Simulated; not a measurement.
Basis-set extrapolation for C4H12Si (`CC(C)(C)[SiH3]`) (PBE0-D4/def2-TZVP geometry, frozen core). Multiplicity 1, RHF reference.

|  | def2-TZVPP | def2-QZVPP |
| --- | --- | --- |
| HF | -447.456903 | -447.473512 |
| MP2 correlation | -0.848333 | -0.901270 |
| CCSD(T) correlation | -0.950440 | not run |

Energies in hartree. Use E(X) = E(∞) + A·exp(−7.88·√X) for Hartree–Fock and E(X) = E(∞) + B·X^(−2.97) for correlation, with X = 3 and 4, and add CCSD(T) minus MP2 of the smaller set to the MP2 limit.

What is the CCSD(T) energy at the basis-set limit?

HF limit: -447.473512 + (-0.016609) × 0.13774 = -447.47580. MP2 limit: -0.901270 + (-0.052937) × 0.74074 = -0.94048. Higher-order term: -0.950440 − (-0.848333) = -0.10211. Total: -448.51839 hartree, 69.7 kcal/mol below CCSD(T)/def2-TZVPP.

Wall-clock times of runs on this molecule (17 atoms): PBE0-D4/def2-TZVPP single point, 2.8 s; CCSD(T)/def2-TZVPP single point, 4.3 min. They ran on 4 threads of Intel Xeon 6975P-C. The hosts were shared, so the times are rough. The program was a development build.
